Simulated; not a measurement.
We consider CsCl-type TlBr, described by r²SCAN+SOC (PAW).

Numerical settings: plane-wave cutoff 560 eV, 8×8×8 k mesh, Fermi–Dirac smearing 0.01 eV, PAW data made under PBE.

Properties against volume:

| V (Å³/atom) | P (GPa) | direct gap at Γ (eV) | smallest gap on the k mesh (eV) |
|---|---|---|---|
| 29.798 | 1.81 | 7.744 | 1.319 |
| 30.432 | 1.13 | 7.583 | 1.421 |
| 31.066 | 0.53 | 7.429 | 1.516 |
| 31.700 | 0.00 | 7.281 | 1.605 |
| 32.334 | -0.47 | 7.138 | 1.687 |
| 32.968 | -0.89 | 7.000 | 1.763 |
| 33.602 | -1.26 | 6.867 | 1.833 |

The fundamental gap (1.60 eV at the equilibrium volume, with added k points) lies elsewhere than Γ–Γ.
